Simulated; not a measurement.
Input (PBE0/def2-QZVPP): A basis named .json is the Basis Set Exchange file of that set.

Input:
```yaml
crystal:
  periodic: [false, false, false]
  atoms:
    - {symbol: C, position_ang: [0.00338377, 0.10886783, 0.55856994]}
    - {symbol: C, position_ang: [-0.00493192, 1.40362732, -0.22443988]}
    - {symbol: C, position_ang: [0.00154860, -1.23332597, -0.22868881]}
    - {symbol: H, position_ang: [-0.86721713, 0.06866735, 1.23737251]}
    - {symbol: H, position_ang: [0.88297494, 0.07298702, 1.22592807]}
    - {symbol: H, position_ang: [0.00802955, -2.13036317, 0.42385519]}
    - {symbol: H, position_ang: [0.88047196, 1.44474346, -0.88717900]}
    - {symbol: H, position_ang: [-0.89911906, 1.44035123, -0.87554232]}
    - {symbol: H, position_ang: [-0.88326491, -1.28787415, -0.87278214]}
    - {symbol: H, position_ang: [0.87812193, -1.28352684, -0.88429978]}
basis:
  gaussian:
    orbitals: def2-QZVPP.json
hamiltonian:
  xc: {name: PBE0}
total_charge: -1
```

End of the output:

```
integrals: 0.27 GiB planned
963 factors; their error is unknown
mean field: 2.85 GiB planned
mean field evaluation 1: about -3214.8562 eV, gradient 4.7e1 eV
mean field evaluation 2: about -3187.7930 eV, gradient 8.8e1 eV
mean field evaluation 4: about -3220.4901 eV, gradient 6.9e0 eV
mean field evaluation 8: about -3220.6454 eV, gradient 2.6e-1 eV
mean field evaluation 16: about -3220.6428 eV, gradient 6.7e-5 eV
mean field -3220.64283539 eV, -118.3564411704 hartree, gradient 6.8e-5 eV, S^2 0.000000; 0 other end points of the search recorded, 0 dependent functions left out
reference -3220.64286990 eV, -118.3564424387 hartree; 13, 13 occupied and 368, 368 virtual orbitals, 963 factors
Total energy: -3220.64286990 eV, -118.3564424387 hartree
```
